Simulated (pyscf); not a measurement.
Optimised with ωB97X-D3(BJ)/def2-SVP in PySCF.

Estimate the classical barrier height and the reaction energy of `[F][C]([F])([SiH3])[O][SiH3]` → `[F][SiH3]` + `[F][C][O][SiH3]` [singlet] at ωB97M-D3(BJ)/def2-TZVP. The step runs on the singlet surface, breaks C–Si, C–F and forms F–Si; take the reactant's lowest minimum found as zero.

ΔE‡ = 1.21 eV, ΔE = +0.66 eV. Zero-point energy shifts the barrier by -0.04 eV. It is a 1,1-elimination, with an imaginary mode of 281i cm⁻¹. F–C(F)(SiH₃)–O–SiH₃ lies 3.44 eV over its isomer F–CH₂–SiH₂–O–SiH₂–F (electronic energy, ωB97M-D3(BJ)). This is the saddle that the search found; another between the same sides may lie lower.
